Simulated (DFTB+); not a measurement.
# DFTB2-D4 run of C3H3NO (SMILES N#CC1CO1), part 2 of 2

DFTB+ 25.1. Earlier steps stand in the parts before.

## (3) The distorted shape

File mol.xyz:

```xyz
8

N      1.688566    -1.118151     2.610201
C      1.143556    -0.557721     1.777011
C      0.086430     0.496420     0.228440
C     -0.559490    -0.254180    -0.862930
O      0.610620     0.468590    -1.068630
H     -0.341710     1.445360     0.548800
H     -0.463250    -1.334370    -0.889500
H     -1.459960     0.151300    -1.311010
```

File dftb_in.hsd:

```
Geometry = xyzFormat {
  <<< "mol.xyz"
}

Hamiltonian = DFTB {
  SCC = Yes
  SlaterKosterFiles = Type2FileNames {
    Prefix = "slakos/"
    Separator = ""
    Suffix = ".spl"
    LowerCaseTypeName = Yes
  }
  MaxAngularMomentum = {
    N = "p"
    C = "p"
    O = "p"
    H = "s"
  }
  SCCTolerance = 1e-08
  MaxSCCIterations = 300
  Filling = Fermi {
    Temperature [Kelvin] = 300
  }
  SpinPolarisation = Colinear {
    UnpairedElectrons = 0
  }
  SpinConstants = {
    ShellResolvedSpin = No
    N = -0.026
    C = -0.023
    O = -0.028
    H = -0.072
  }
  Dispersion = DftD4 {
    s6 = 1.0
    s8 = 1.2916225
    s9 = 0.0
    a1 = 0.5965326
    a2 = 4.8778602
  }
}

Analysis = {
  PrintForces = Yes
}

Options = {
  WriteResultsTag = Yes
}

ParserOptions = {
  ParserVersion = 14
}
```

Command:

```
$ dftb+ > output.log
```

Output:

```text
|  DFTB+ development version (commit: a23bfb2)

Reading input file 'dftb_in.hsd'
Parser version: 14

--------------------------------------------------------------------------------
Reading SK-files:
./slakos/nn.spl
./slakos/nc.spl
./slakos/no.spl
./slakos/nh.spl
./slakos/cc.spl
./slakos/co.spl
./slakos/ch.spl
./slakos/oo.spl
./slakos/oh.spl
./slakos/hh.spl
Done.

Processed input in HSD format written to 'dftb_pin.hsd'

Starting initialization...
--------------------------------------------------------------------------------
OpenMP threads:              1
Chosen random seed:          446704575
Current stacksize:           unlimited
Mode:                        Static calculation
Self consistent charges:     Yes
SCC-tolerance:                 0.100000E-07
Max. scc iterations:                    300
Shell resolved Hubbard:      No
Spin polarisation:           Yes
Nr. of up electrons:            13.000000
Nr. of down electrons:          13.000000
Periodic boundaries:         No
Electronic solver:           Relatively robust
Mixer:                       Broyden mixer
Mixing parameter:                  0.200000
Nr. of chrg. vec. in memory:            300
Max. SCC-cycles:                        300
Electronic temperature:              0.950045E-03 H      0.258520E-01 eV
Initial charges:             Set automatically (system chrg:   0.000E+00)
Included shells:             N:  s, p
                             C:  s, p
                             O:  s, p
                             H:  s
Using DFT-D4 dispersion corrections
Spin coupling constants:     N   1(s)-1(s):  -0.260000E-01
                             N   1(s)-2(p):  -0.260000E-01
                             N   2(p)-1(s):  -0.260000E-01
                             N   2(p)-2(p):  -0.260000E-01
                             C   1(s)-1(s):  -0.230000E-01
                             C   1(s)-2(p):  -0.230000E-01
                             C   2(p)-1(s):  -0.230000E-01
                             C   2(p)-2(p):  -0.230000E-01
                             O   1(s)-1(s):  -0.280000E-01
                             O   1(s)-2(p):  -0.280000E-01
                             O   2(p)-1(s):  -0.280000E-01
                             O   2(p)-2(p):  -0.280000E-01
                             H   1(s)-1(s):  -0.720000E-01
Extra options:
                             Mulliken analysis
                             Force calculation
Force type                   original

--------------------------------------------------------------------------------

***  Geometry step: 0

 iSCC Total electronic   Diff electronic      SCC error
    1   -0.12223211E+02    0.00000000E+00    0.40717192E+00
    2   -0.11993106E+02   -0.12223211E+02    0.54631046E+00
    3   -0.12261416E+02    0.23010524E+00    0.16833262E+00
    4   -0.12279305E+02   -0.26831046E+00    0.67421158E-01
    5   -0.12281278E+02   -0.17889015E-01    0.10513645E-01
    6   -0.12281348E+02   -0.19723577E-02    0.79779712E-02
    7   -0.12281354E+02   -0.70591642E-04    0.48626436E-02
    8   -0.12281355E+02   -0.57121125E-05    0.16439221E-02
    9   -0.12281357E+02   -0.10053130E-05    0.10604155E-02
   10   -0.12281357E+02   -0.20960128E-05    0.58934791E-03
   11   -0.12281358E+02   -0.37975734E-06    0.11341421E-03
   12   -0.12281358E+02   -0.14627666E-06    0.79725872E-05
   13   -0.12281358E+02   -0.10406964E-07    0.40051442E-05
   14   -0.12281358E+02   -0.27334579E-10    0.86791472E-07
   15   -0.12281358E+02   -0.88071772E-11    0.71801354E-07
   16   -0.12281358E+02   -0.35527137E-14    0.14267199E-07
   17   -0.12281358E+02   -0.53290705E-14    0.22687274E-09

Total Energy:                      -11.8108776068 H         -321.3903 eV
Extrapolated to 0K:                -11.8108776068 H         -321.3903 eV
Total Mermin free energy:          -11.8108776068 H         -321.3903 eV
Force related energy:              -11.8108776068 H         -321.3903 eV

--------------------------------------------------------------------------------
--------------------------------------------------------------------------------
SCC                                    +       0.01 ( 83.0%)       0.01 ( 86.7%)
--------------------------------------------------------------------------------
Missing                                +       0.00 ( 17.0%)       0.00 ( 13.3%)
Total                                  =       0.01 (100.0%)       0.01 (100.0%)
--------------------------------------------------------------------------------
```

detailed.out:

```text
Fermi distribution function

Calculation with static geometry

********************************************************************************
 iSCC Total electronic   Diff electronic      SCC error
   17   -0.12281358E+02   -0.53290705E-14    0.22687274E-09
********************************************************************************

 Total charge:     0.00000000

 Atomic gross charges (e)
 Atom           Charge
    1      -0.16722385
    2      -0.08115958
    3       0.13380316
    4       0.04654202
    5      -0.19068774
    6       0.11487938
    7       0.07990044
    8       0.06394616

Nr. of electrons (up):     13.00000000
Atom populations (up)
 Atom       Population
    1       2.58361193
    2       2.04057979
    3       1.93309842
    4       1.97672899
    5       3.09534387
    6       0.44256031
    7       0.46004978
    8       0.46802692

l-shell populations (up)
 Atom Sh.   l       Population
    1   1   0       0.81702771
    1   2   1       1.76658422
    2   1   0       0.69417059
    2   2   1       1.34640920
    3   1   0       0.63089551
    3   2   1       1.30220291
    4   1   0       0.59772500
    4   2   1       1.37900399
    5   1   0       0.88335325
    5   2   1       2.21199062
    6   1   0       0.44256031
    7   1   0       0.46004978
    8   1   0       0.46802692

Orbital populations (up)
 Atom Sh.   l   m       Population  Label
    1   1   0   0       0.81702771  s
    1   2   1  -1       0.57811077  p_y
    1   2   1   0       0.61106375  p_z
    1   2   1   1       0.57740970  p_x
    2   1   0   0       0.69417059  s
    2   2   1  -1       0.44867019  p_y
    2   2   1   0       0.44945832  p_z
    2   2   1   1       0.44828069  p_x
    3   1   0   0       0.63089551  s
    3   2   1  -1       0.45887804  p_y
    3   2   1   0       0.37045212  p_z
    3   2   1   1       0.47287275  p_x
    4   1   0   0       0.59772500  s
    4   2   1  -1       0.45190294  p_y
    4   2   1   0       0.50936934  p_z
    4   2   1   1       0.41773171  p_x
    5   1   0   0       0.88335325  s
    5   2   1  -1       0.82239296  p_y
    5   2   1   0       0.65905649  p_z
    5   2   1   1       0.73054117  p_x
    6   1   0   0       0.44256031  s
    7   1   0   0       0.46004978  s
    8   1   0   0       0.46802692  s

Nr. of electrons (down):     13.00000000
Atom populations (down)
 Atom       Population
    1       2.58361193
    2       2.04057979
    3       1.93309842
    4       1.97672899
    5       3.09534387
    6       0.44256031
    7       0.46004978
    8       0.46802692

l-shell populations (down)
 Atom Sh.   l       Population
    1   1   0       0.81702771
    1   2   1       1.76658422
    2   1   0       0.69417059
    2   2   1       1.34640920
    3   1   0       0.63089551
    3   2   1       1.30220291
    4   1   0       0.59772500
    4   2   1       1.37900399
    5   1   0       0.88335325
    5   2   1       2.21199062
    6   1   0       0.44256031
    7   1   0       0.46004978
    8   1   0       0.46802692

Orbital populations (down)
 Atom Sh.   l   m       Population  Label
    1   1   0   0       0.81702771  s
    1   2   1  -1       0.57811077  p_y
    1   2   1   0       0.61106375  p_z
    1   2   1   1       0.57740970  p_x
    2   1   0   0       0.69417059  s
    2   2   1  -1       0.44867019  p_y
    2   2   1   0       0.44945832  p_z
    2   2   1   1       0.44828069  p_x
    3   1   0   0       0.63089551  s
    3   2   1  -1       0.45887804  p_y
    3   2   1   0       0.37045212  p_z
    3   2   1   1       0.47287275  p_x
    4   1   0   0       0.59772500  s
    4   2   1  -1       0.45190294  p_y
    4   2   1   0       0.50936934  p_z
    4   2   1   1       0.41773171  p_x
    5   1   0   0       0.88335325  s
    5   2   1  -1       0.82239296  p_y
    5   2   1   0       0.65905649  p_z
    5   2   1   1       0.73054117  p_x
    6   1   0   0       0.44256031  s
    7   1   0   0       0.46004978  s
    8   1   0   0       0.46802692  s

Spin  up
Fermi level:                        -0.2076013388 H           -5.6491 eV
Band energy:                        -6.0187168088 H         -163.7776 eV
TS:                                  0.0000000000 H            0.0000 eV
Band free energy (E-TS):            -6.0187168088 H         -163.7776 eV
Extrapolated E(0K):                 -6.0187168088 H         -163.7776 eV
Input / Output electrons (up):     13.0000000000     13.0000000000

Spin  down
Fermi level:                        -0.2076013388 H           -5.6491 eV
Band energy:                        -6.0187168088 H         -163.7776 eV
TS:                                  0.0000000000 H            0.0000 eV
Band free energy (E-TS):            -6.0187168088 H         -163.7776 eV
Extrapolated E(0K):                 -6.0187168088 H         -163.7776 eV
Input / Output electrons (down):     13.0000000000     13.0000000000

Energy H0:                         -12.3008372310 H         -334.7228 eV
Energy SCC:                          0.0194795960 H            0.5301 eV
Energy SPIN:                         0.0000000000 H            0.0000 eV
Total Electronic energy:           -12.2813576350 H         -334.1927 eV
Repulsive energy:                    0.4725422995 H           12.8585 eV
Dispersion energy:                  -0.0020622713 H           -0.0561 eV
Total energy:                      -11.8108776068 H         -321.3903 eV
Extrapolated to 0:                 -11.8108776068 H         -321.3903 eV
Total Mermin free energy:          -11.8108776068 H         -321.3903 eV
Force related energy:              -11.8108776068 H         -321.3903 eV

Non-constrained calculation

SCC converged

Total Forces
    1      0.007182238764     -0.007385783177      0.011456693967
    2     -0.040180776112      0.039926038170     -0.062373141856
    3      0.024799380303     -0.035147233010      0.009241259802
    4     -0.024340545222     -0.024241092490      0.024051581540
    5      0.038830846090      0.025881044229      0.012656086100
    6      0.005101185367      0.009798101518      0.014522026328
    7      0.000591639813     -0.013260390321     -0.001577103544
    8     -0.011983969003      0.004429315081     -0.007977402337

Maximal derivative component:        0.623731E-01 au

Dipole moment:   -1.27692589    0.50377153   -0.90402773 au
Dipole moment:   -3.24562215    1.28045961   -2.29780947 Debye
```

It took 0.1 s on 1 thread of Intel Xeon 6975P-C (Granite Rapids), shared host.

## (4) Outcome

What follows sums up all 2 parts.

Level: DFTB2-D4.

| quantity | value |
| --- | --- |
| first shape: total energy | -11.89725 Eh |
| first shape: dipole moment | 2.69 D |
| first shape: HOMO energy | -6.76 eV |
| first shape: LUMO energy | -0.09 eV |
| first shape: HOMO–LUMO gap | 6.67 eV |
| first shape: dispersion energy | -5.55 kJ/mol |
| first shape: largest force on an atom | 2.982 eV/Å |
| distorted shape: total energy | -11.81088 Eh |
| distorted shape: dipole moment | 4.18 D |
| distorted shape: HOMO energy | -7.39 eV |
| distorted shape: LUMO energy | -3.91 eV |
| distorted shape: HOMO–LUMO gap | 3.48 eV |
| distorted shape: dispersion energy | -5.41 kJ/mol |
| distorted shape: largest force on an atom | 4.333 eV/Å |
| energy change with the C2–C3 bond stretched from 1.434 to 2.151 Å | 2.350 eV |

**Reading.** With the C2–C3 bond stretched from 1.434 to 2.151 Å the energy rises by 2.35 eV (54 kcal/mol). The first shape isn't relaxed at this level, so the change isn't measured from a minimum. The largest force (first shape) is 2.98 eV/Å: the shape isn't a stationary point for this species at this level. The dipole (first shape) comes from point charges on the atoms alone, without atomic dipoles, so it is partial. The dipole (distorted shape) comes from point charges on the atoms alone, without atomic dipoles, so it is partial. Mulliken charges (distorted shape) run from -0.19 on O5 to +0.13 on C3.
